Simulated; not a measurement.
Reaction: NH3 (SMILES N) → NH2 (SMILES [NH2], doublet) + H (doublet) (the H-N bond breaks)
Each species at its own B3LYP-D3(BJ)/def2-TZVP minimum.

Total energies in hartree. Radicals and triplets start from unrestricted determinants; spin-orbit coupling is neglected. Cores are frozen in correlated methods. No relativity. Where a partner has so few electrons that a lower coupled-cluster level is exact, that level stands in.

```tsv
species	HF/cc-pVTZ	CCSD(T)/cc-pVTZ	HF/cc-pVQZ	CCSD(T)/cc-pVQZ	CCSDT(Q)/cc-pVQZ
1: NH3 (SMILES N)	-56.21775	-56.47304	-56.22299	-56.49297	-56.49347
2: NH2 (SMILES [NH2], doublet)	-55.58579	-55.79359	-55.59045	-55.81078	-55.81140
3: H (doublet)	-0.49981	-0.49981	-0.49995	-0.49995	-0.49995
```

Question: Work out the bond dissociation energy (enthalpy at 298 K, B3LYP-D3(BJ) rigid-rotor harmonic-oscillator terms) in kcal/mol: take Hartree-Fock from cc-pVQZ, extrapolate the CCSD(T) correlation energy as X^-3 (X = 3, 4), and add CCSDT(Q) - CCSD(T) in cc-pVQZ. The further terms named in the bracket sum to -0.01295 hartree. 1 hartree = 627.51 kcal/mol.

Answer: 
Species 1: correlation (64·(-0.26998) - 27·(-0.25529))/37 = -0.28070; step -0.00050; E1 = -56.22299 + (-0.28070) + (-0.00050) = -56.50419
Species 2: correlation (64·(-0.22033) - 27·(-0.20780))/37 = -0.22947; step -0.00062; E2 = -55.59045 + (-0.22947) + (-0.00062) = -55.82054
Species 3: correlation (64·(0.00000) - 27·(0.00000))/37 = 0.00000; step +0.00000; E3 = -0.49995 + (0.00000) + (+0.00000) = -0.49995
-1·E1 +1·E2 +1·E3 -0.01295 = 0.17075 hartree = 107.2 kcal/mol.
